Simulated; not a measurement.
in.yaml

```yaml
crystal:
  periodic: [false, false, false]
  atoms:
    - {symbol: B, position_ang: [0.000000, 0.000000, 0.000000]}
    - {symbol: Ga, position_ang: [0.000000, 0.000000, 3.825000]}
basis:
  gaussian: {orbitals: def2-SVPD}
magnetization: {spin_polarized: true, initial_magnetization: 2}
correlation: {method: bccd, electrons: outside_noble_gas}
scf: {lower_state_search: full}
output: {forces: true}
```

```sh
$ dft run in.yaml --threads 1 --pin off --events-out ev --progress --plain --max-ram 2393MiB
```

Output:

```
560 factors; integrals over basis functions are off by at most 5.0e-4 eV
mean field evaluation 1: about -52992.2422 eV, gradient 5.1e0 eV
mean field evaluation 2: about -52992.2460 eV, gradient 5.1e0 eV
mean field evaluation 4: about -52992.8849 eV, gradient 2.0e0 eV
mean field evaluation 8: about -52993.5930 eV, gradient 5.6e-1 eV
mean field evaluation 16: about -52993.6117 eV, gradient 2.3e-6 eV
mean field evaluation 32: about -52993.6117 eV, gradient 6.6e-3 eV
mean field evaluation 64: about -52988.2950 eV, gradient 9.2e0 eV
mean field evaluation 96: about -52993.5882 eV, gradient 1.7e-6 eV
mean field evaluation 128: about -52993.5747 eV, gradient 5.2e-1 eV
mean field evaluation 160: about -52993.5850 eV, gradient 6.3e-2 eV
...
mean field -52993.61170095 eV, -1947.4793096499 hartree, gradient 7.3e-6 eV, S^2 2.036804; 37 other end points of the search recorded, 0 dependent functions left out
determinant -52993.61170095 eV, -1947.4793096499 hartree, with singles and doubles -52996.54301974 eV, -1947.5870336282 hartree
determinant -52993.58824824 eV, -1947.4784477785 hartree, with singles and doubles -52996.48971269 eV, -1947.5850746305 hartree
determinant -52993.52221239 eV, -1947.4760210058 hartree, with singles and doubles -52996.40926395 eV, -1947.5821181938 hartree
determinant -52993.47198542 eV, -1947.4741751989 hartree, with singles and doubles -52996.34992236 eV, -1947.5799374305 hartree
determinant -52993.19240423 eV, -1947.4639007796 hartree, with singles and doubles -52996.10566390 eV, -1947.5709610978 hartree
determinant -52992.59565647 eV, -1947.4419707039 hartree, with singles and doubles -52996.32799291 eV, -1947.5791315382 hartree
determinant -52991.91927657 eV, -1947.4171142010 hartree, with singles and doubles -52995.92515949 eV, -1947.5643276831 hartree
determinant -52991.89535545 eV, -1947.4162351161 hartree, with singles and doubles -52994.16018072 eV, -1947.4994659094 hartree
determinant -52991.56914957 eV, -1947.4042472710 hartree, with singles and doubles -52993.16787554 eV, -1947.4629993669 hartree
determinant -52991.54159007 eV, -1947.4032344781 hartree, with singles and doubles -52993.13671508 eV, -1947.4618542410 hartree
determinant -52991.50406113 eV, -1947.4018553148 hartree, with singles and doubles -52993.09960735 eV, -1947.4604905572 hartree
determinant -52991.37400352 eV, -1947.3970757859 hartree, with singles and doubles -52994.95001050 eV, -1947.5284916187 hartree
determinant -52990.81003774 eV, -1947.3763504260 hartree, with singles and doubles -52994.12904721 eV, -1947.4983217743 hartree
determinant -52990.65407185 eV, -1947.3706187851 hartree, with singles and doubles -52992.65910487 eV, -1947.4443023895 hartree
determinant -52990.51586923 eV, -1947.3655399324 hartree, with singles and doubles -52992.49428372 eV, -1947.4382453240 hartree
determinant -52990.41066284 eV, -1947.3616736690 hartree, with singles and doubles -52993.23914583 eV, -1947.4656185017 hartree
determinant -52993.61170095 eV, -1947.4793096499 hartree, with singles and doubles -52996.52191035 eV, -1947.5862578728 hartree
determinant -52993.58824824 eV, -1947.4784477785 hartree, with singles and doubles -52996.46893886 eV, -1947.5843112064 hartree
determinant -52993.52221239 eV, -1947.4760210058 hartree, with singles and doubles -52996.38686837 eV, -1947.5812951714 hartree
determinant -52993.47198542 eV, -1947.4741751989 hartree, with singles and doubles -52996.33027790 eV, -1947.5792155100 hartree
determinant -52993.19240423 eV, -1947.4639007796 hartree, with singles and doubles -52996.08628994 eV, -1947.5702491178 hartree
determinant -52992.59565647 eV, -1947.4419707039 hartree, with singles and doubles -52996.29887160 eV, -1947.5780613499 hartree
determinant -52993.61170095 eV, -1947.4793096499 hartree, with singles and doubles -52996.52290714 eV, -1947.5862945040 hartree
determinant -52993.58824824 eV, -1947.4784477785 hartree, with singles and doubles -52996.47047956 eV, -1947.5843678258 hartree
determinant -52993.52221239 eV, -1947.4760210058 hartree, with singles and doubles -52996.38614681 eV, -1947.5812686544 hartree
determinant -52993.47198542 eV, -1947.4741751989 hartree, with singles and doubles -52996.33006926 eV, -1947.5792078424 hartree
determinant -52993.19240423 eV, -1947.4639007796 hartree, with singles and doubles -52996.08664311 eV, -1947.5702620966 hartree
determinant -52992.59565647 eV, -1947.4419707039 hartree, with singles and doubles -52996.26996203 eV, -1947.5769989425 hartree
15 core orbitals not correlated: weight in the atoms' cores, before any rotation towards them, 1.000 or more for the frozen orbitals, at most 0.000 for the correlated occupied ones
reference -52993.61170095 eV, -1947.4793096499 hartree; 4, 2 occupied and 39, 41 virtual orbitals, 560 factors
second order -1.90905748 eV of doubles, -0.00000000 eV of singles
...
cycle  19  -2.90724594 eV  change    6.0e-8 eV  update   2.4e-7
cycle  20  -2.90724583 eV  change    1.1e-7 eV  update   1.7e-7
cycle  21  -2.90724579 eV  change    4.4e-8 eV  update   1.3e-7
cycle  22  -2.90724580 eV  change   -1.1e-8 eV  update   1.0e-7
cycle  23  -2.90724578 eV  change    2.2e-8 eV  update   8.2e-8
cycle  24  -2.90724580 eV  change   -2.0e-8 eV  update   5.9e-8
cycle  25  -2.90724580 eV  change   -1.7e-9 eV  update   3.9e-8
cycle  26  -2.90724580 eV  change    5.1e-9 eV  update   3.2e-8
cycle  27  -2.90724580 eV  change   -1.3e-9 eV  update   3.3e-8
cycle  28  -2.90724580 eV  change   -2.1e-9 eV  update   2.8e-8
the calculation of the forces begins
Total energy: -52996.51894675 eV, -1947.5861489624 hartree
Atom 0 at     0.000000     0.000000     0.000000 Å, force     0.000000    -0.000000     0.281872 eV/Å
Atom 1 at     0.000000     0.000000     3.825000 Å, force    -0.000000    -0.000000    -0.281872 eV/Å
Dipole moment:    -0.000000     0.000000     0.341335 e Å
```

Forces (eV/Å):
```
B    0.000  0.000  0.282
Ga   0.000  0.000 -0.282
```

Ran on 1 thread of Arm Neoverse V2, shared host: 38 s wall, 0.2 GiB peak host memory.
